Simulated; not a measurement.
HN, SMILES `[NH]` (charge 0, multiplicity 3).

Z-matrix (Å, degrees):
```
N
H 1 1.0417
```
Charge 0, spin multiplicity 3.

Task: Give the CASSCF energy and the corrected energy for frozen-core SC-NEVPT2@CASSCF(2e,2o)/cc-pVTZ // B3LYP-D3(BJ)/def2-TZVP run with an electronic-structure code.

Result: 
The CASSCF energy is -54.9734 Ha and the corrected energy is -55.1191 Ha. A triplet with two electrons in two orbitals is a single configuration, so the natural occupations are 1.00, 1.00 by construction and the CASSCF energy equals the ROHF energy.
